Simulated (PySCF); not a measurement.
Q: What does the PBE0-D3(BJ)/def2-SVP structure of `Clc1cccs1` look like in three dimensions?

A: 
```xyz
9
C4H3ClS angstrom
Cl     3.2037    0.4576    0.2210
C      1.5024    0.3348    0.0915
C      0.7589   -0.8081   -0.0408
C     -0.6341   -0.5254   -0.1209
C     -0.9107    0.8134   -0.0488
S      0.5185    1.7548    0.1199
H      1.2017   -1.8030   -0.0775
H     -1.4037   -1.2908   -0.2279
H     -1.8822    1.3043   -0.0840
```

Any rigid rotation of these coordinates is as good. Atoms count from 1 in this order. The 6 heavy atoms lie in one plane (0.000 Å rms). The 5-membered ring C2–C3–C4–C5–S6 has internal angles of 91.2° to 112.9° (sum 540°, against 540° for a flat polygon); it is planar, 0.00 Å rms from its mean plane, widest ring torsion 0°. The 3 C–C bonds span 1.369 Å (C4–C5, aromatic) to 1.424 Å (C3–C4, aromatic), a spread of 0.055 Å.

Bonds between heavy atoms (Å): Cl1–C2 1.711, C2–C3 1.370, C3–C4 1.424, C4–C5 1.369, C5–S6 1.720, C2–S6 1.728.

Method used: PBE0-D3(BJ)/def2-SVP geometry optimisation, gas phase (PySCF).

Point group: Cs (every atom within 0.08 Å of its image). Stationary, but not proved a minimum.

Time and hardware: the PBE0-D3(BJ)/def2-SVP geometry optimisation behind this (9 atoms in its input) needed 23 s of wall time on one thread of Arm Neoverse N1, with a peak memory of 0.48 GiB. The host was shared with other jobs, which can slow a run.
